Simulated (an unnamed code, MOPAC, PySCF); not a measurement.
Molecule: C2H2O2 (charge 0, singlet). SMILES: C(C=O)=O
Structure (B3LYP-D3(BJ)/def2-TZVP (unnamed code) minimum search):
```
C
O 1 1.2008
H 1 1.1067 2 123.65
C 1 1.5237 3 114.79 2 -180.00
O 4 1.2008 1 121.56 3 0.00
H 4 1.1067 5 123.65 1 180.00
```
Charge 0, spin multiplicity 1.

Quantity: vertical electron affinity to the doublet, in eV. Terms: no spin-orbit coupling; each state is the SCF solution reached for its charge and spin; PM7 with its own dispersion and hydrogen-bond terms; 6-311+G** with 5d; non-relativistic; frozen cores in correlated levels; 6-31G* and kin with 6d, 5d where marked; dispersion terms only where a functional's name holds one; UHF or UKS for open shells. First-principles rows: single points at B3LYP-D3(BJ) geometries (unnamed code). Semi-empirical rows: differences of heats of formation at the shared geometry for vertical values. Sets without +, aug- or the D of def2-TZVPD hold no diffuse functions, which anions need. The Hartree-Fock reference of O=CC=O is unstable towards a lower, spin-broken solution.

| level | program | vertical electron affinity to the doublet (eV) |
|---|---|---|
| AM1 | MOPAC | 0.74 |
| PM6 | MOPAC | 1.69 |
| PM7 | MOPAC | 1.34 |
| HF/6-31G* | unnamed code | -0.48 |
| HF/6-311+G** | unnamed code | 0.05 |
| PBE/6-31G* | unnamed code | 0.16 |
| PBE/6-311+G** | unnamed code | 0.94 |
| B3LYP/3-21G | unnamed code | -0.13 |
| B3LYP/6-31G* | unnamed code | 0.21 |
| B3LYP/6-311+G** | unnamed code | 0.96 |
| M06-2X/6-31G* (5d) | PySCF | 0.17 |
| MP2/6-31G* | unnamed code | -0.60 |
| MP2/6-311+G** | unnamed code | 0.20 |
| PBE/def2-TZVPD | unnamed code | 0.91 |
| wB97X-V/def2-TZVPD | unnamed code | 0.71 |

No value to compare with is used here. The 13 habitual levels span -0.60 (MP2/6-31G*) to 1.69 eV (PM6); wB97X-V/def2-TZVPD gives 0.71.

The levels are drawn from those run, B3LYP/6-31G* more often than the rest, none by its result; left out are runs that failed, that the program found above a lower state of the same kind, or whose <S^2> lies over 0.5 above the pure value.
